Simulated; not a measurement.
## Nudged elastic band run: CH₃BS

input.yaml

```yaml
crystal:
  periodic: [false, false, false]
  atoms:
    - { symbol: B, position_ang: [-0.563586, -0.252089, -0.338101] }
    - { symbol: C, position_ang: [0.646081, 0.495527, 0.18704] }
    - { symbol: S, position_ang: [0.683759, -0.654047, 1.349913] }
    - { symbol: H, position_ang: [-0.421665, -1.062896, -1.241679] }
    - { symbol: H, position_ang: [-1.684144, 0.122473, -0.025197] }
    - { symbol: H, position_ang: [1.339545, 1.351032, 0.068013] }
magnetization:
  spin_polarized: true
basis:
  gaussian: { orbitals: def2-SVP }
hamiltonian:
  xc: lda
neb:
  order_check: false
  images: 5
  f_tol: 0.05
  max_iterations: 60
  spring: 0.5
  final_atoms:
    - { symbol: B, position_ang: [-0.90219085, -0.4196791, -0.52481089] }
    - { symbol: C, position_ang: [0.20257652, -0.05393508, 0.26376367] }
    - { symbol: S, position_ang: [1.42644863, 0.23051186, 1.25354567] }
    - { symbol: H, position_ang: [-0.74530011, -1.16986104, -1.47828033] }
    - { symbol: H, position_ang: [-2.01249901, 0.02013306, -0.25975023] }
    - { symbol: H, position_ang: [2.03095482, 1.39283029, 0.74552111] }
  initial_path:
    images:
      - { positions_ang: [[-0.563586, -0.252089, -0.338101], [0.646081, 0.495527, 0.18704], [0.683759, -0.654047, 1.349913], [-0.421665, -1.062896, -1.241679], [-1.684144, 0.122473, -0.025197], [1.339545, 1.351032, 0.068013]] }
      - { positions_ang: [[-0.66770918, -0.26410704, -0.38024068], [0.53595974, 0.47378044, 0.19701754], [1.00920035, -0.54884372, 1.14667758], [-0.55392454, -1.18847457, -1.04101004], [-1.72638442, 0.19204899, -0.27997889], [1.40284805, 1.33559589, 0.3575235]] }
      - { positions_ang: [[-0.77183235, -0.27612507, -0.42238037], [0.42583849, 0.45203387, 0.20699508], [1.3346417, -0.44364043, 0.94344215], [-0.68618409, -1.31405314, -0.84034109], [-1.76862484, 0.26162499, -0.53476077], [1.4661511, 1.32015979, 0.647034]] }
      - { positions_ang: [[-0.87595553, -0.28814311, -0.46452005], [0.31571723, 0.43028731, 0.21697262], [1.66008304, -0.33843715, 0.74020673], [-0.81844363, -1.43963171, -0.63967213], [-1.81086526, 0.33120098, -0.78954266], [1.52945415, 1.30472368, 0.9365445]] }
      - { positions_ang: [[-0.88470064, -0.33198844, -0.484617], [0.27800366, 0.26887985, 0.23256964], [1.58220491, -0.14878748, 0.91131971], [-0.79406246, -1.34970816, -0.9192082], [-1.87807651, 0.22751167, -0.61294519], [1.69662104, 1.33409255, 0.87287004]] }
      - { positions_ang: [[-0.89344574, -0.37583377, -0.50471394], [0.24029009, 0.10747239, 0.24816665], [1.50432677, 0.04086219, 1.08243269], [-0.76968128, -1.2597846, -1.19874426], [-1.94528776, 0.12382236, -0.43634771], [1.86378793, 1.36346142, 0.80919557]] }
      - { positions_ang: [[-0.90219085, -0.4196791, -0.52481089], [0.20257652, -0.05393508, 0.26376367], [1.42644863, 0.23051186, 1.25354567], [-0.74530011, -1.16986104, -1.47828033], [-2.01249901, 0.02013306, -0.25975023], [2.03095482, 1.39283029, 0.74552111]] }
```

Command:

```bash
$ dft run input.yaml --threads 1 --pin off --max-ram 2048MiB --backend cpu --events-out ev --progress --plain --runs-dir out
```

Output, in part (warnings, iteration lines, the closing report on the highest movable image, with atoms numbered from 0):

```
NEB end point (image 0): max|allowed force component| = 6.416e-3 eV/Å (the criterion of neb.relax_end_points is 1.000e-2)
NEB end point (image 6): max|allowed force component| = 4.722e-3 eV/Å (the criterion of neb.relax_end_points is 1.000e-2)
NEB iter   1: max|band force component| = 8.937e0 eV/Å  barrier→ = 4.5163 eV  barrier← = 3.5696 eV  Δτ_max = 0.1951 Å  (686 SCF iters)
NEB iter   2: max|band force component| = 4.432e0 eV/Å  barrier→ = 3.4396 eV  barrier← = 2.4929 eV  Δτ_max = 0.2000 Å  (255 SCF iters)
NEB iter   3: max|band force component| = 3.733e0 eV/Å  barrier→ = 3.1833 eV  barrier← = 2.2367 eV  Δτ_max = 0.1896 Å  (263 SCF iters)
NEB iter   4: max|band force component| = 1.238e0 eV/Å  barrier→ = 2.7056 eV  barrier← = 1.7589 eV  Δτ_max = 0.1967 Å  (179 SCF iters)
NEB iter   5: max|band force component| = 2.111e0 eV/Å  barrier→ = 2.5701 eV  barrier← = 1.6234 eV  Δτ_max = 0.1005 Å  (160 SCF iters)
NEB iter   6: max|band force component| = 2.079e0 eV/Å  barrier→ = 2.4535 eV  barrier← = 1.5068 eV  Δτ_max = 0.0498 Å  (150 SCF iters)
NEB iter   7: max|band force component| = 1.795e0 eV/Å  barrier→ = 2.1976 eV  barrier← = 1.2509 eV  Δτ_max = 0.0994 Å  (151 SCF iters)
NEB iter   8: max|band force component| = 1.660e0 eV/Å  barrier→ = 2.0098 eV  barrier← = 1.0632 eV  Δτ_max = 0.2000 Å  (147 SCF iters)
NEB iter   9: max|band force component| = 7.904e-1 eV/Å  barrier→ = 1.9515 eV  barrier← = 1.0048 eV  Δτ_max = 0.1986 Å  (160 SCF iters)
NEB iter  10: max|band force component| = 1.210e0 eV/Å  barrier→ = 1.9290 eV  barrier← = 0.9823 eV  CI = image 4  Δτ_max = 0.1485 Å  (150 SCF iters)
NEB iter  11: max|band force component| = 1.556e0 eV/Å  barrier→ = 2.1560 eV  barrier← = 1.2093 eV  CI = image 4  Δτ_max = 0.0746 Å  (154 SCF iters)
NEB iter  12: max|band force component| = 2.513e-1 eV/Å  barrier→ = 2.1180 eV  barrier← = 1.1714 eV  CI = image 4  Δτ_max = 0.0419 Å  (145 SCF iters)
NEB iter  13: max|band force component| = 3.432e-1 eV/Å  barrier→ = 2.1119 eV  barrier← = 1.1652 eV  CI = image 4  Δτ_max = 0.0211 Å  (148 SCF iters)
NEB iter  14: max|band force component| = 7.225e-2 eV/Å  barrier→ = 2.1102 eV  barrier← = 1.1635 eV  CI = image 4  Δτ_max = 0.0334 Å  (146 SCF iters)
NEB iter  15: max|band force component| = 5.203e-2 eV/Å  barrier→ = 2.1096 eV  barrier← = 1.1629 eV  CI = image 4  Δτ_max = 0.0233 Å  (145 SCF iters)
NEB iter  16: max|band force component| = 1.671e-2 eV/Å  barrier→ = 2.1094 eV  barrier← = 1.1627 eV  CI = image 4  Δτ_max = 0.0000 Å  (323 SCF iters)
Total energy: -12533.79360921 eV, -460.6084194279 hartree
Atom 0 at    -0.772159    -0.303228    -0.445655 Å, force    -0.004294     0.006249    -0.003409 eV/Å
Atom 1 at     0.293006    -0.085984     0.447861 Å, force     0.002027    -0.004815     0.007991 eV/Å
Atom 2 at     1.577498     0.229779     1.463650 Å, force     0.008615    -0.002235     0.005981 eV/Å
Atom 3 at    -0.657556    -1.114875    -1.353743 Å, force     0.002062    -0.002982    -0.001171 eV/Å
Atom 4 at    -1.797727     0.353431    -0.320987 Å, force    -0.003608     0.000704    -0.003285 eV/Å
Atom 5 at     1.356928     0.920876     0.208862 Å, force    -0.004802     0.003078    -0.006107 eV/Å
Dipole moment:     0.368553     0.206860     0.122955 e Å
```

The forces met the threshold. Another band between the same ends (5 images) ends at a top of the same energy, where a vibrational analysis finds 1 clearly imaginary mode. The orbitals stay closed-shell, which can raise the energy where a bond breaks towards radicals; this wasn't checked here.

Final band (atoms are numbered from 1 in the order of the input):

```json
{"image": "0", "path coordinate (Å)": "0.00", "energy (eV)": "0.00", "B1–S3 (Å)": "2.14", "C2–H6 (Å)": "1.11", "S3–H6 (Å)": "2.47"}
{"image": "1", "path coordinate (Å)": "0.51", "energy (eV)": "0.26", "B1–S3 (Å)": "2.56", "C2–H6 (Å)": "1.11", "S3–H6 (Å)": "2.42"}
{"image": "2", "path coordinate (Å)": "1.02", "energy (eV)": "0.56", "B1–S3 (Å)": "2.90", "C2–H6 (Å)": "1.13", "S3–H6 (Å)": "2.35"}
{"image": "3", "path coordinate (Å)": "1.52", "energy (eV)": "1.05", "B1–S3 (Å)": "3.09", "C2–H6 (Å)": "1.14", "S3–H6 (Å)": "1.95"}
{"image": "4", "path coordinate (Å)": "2.04", "energy (eV)": "2.11", "B1–S3 (Å)": "3.07", "C2–H6 (Å)": "1.48", "S3–H6 (Å)": "1.45"}
{"image": "5", "path coordinate (Å)": "2.65", "energy (eV)": "1.16", "B1–S3 (Å)": "2.98", "C2–H6 (Å)": "2.17", "S3–H6 (Å)": "1.37"}
{"image": "6", "path coordinate (Å)": "3.27", "energy (eV)": "0.95", "B1–S3 (Å)": "3.00", "C2–H6 (Å)": "2.38", "S3–H6 (Å)": "1.41"}
```

The run took 93 s on 1 CPU thread of a shared host.
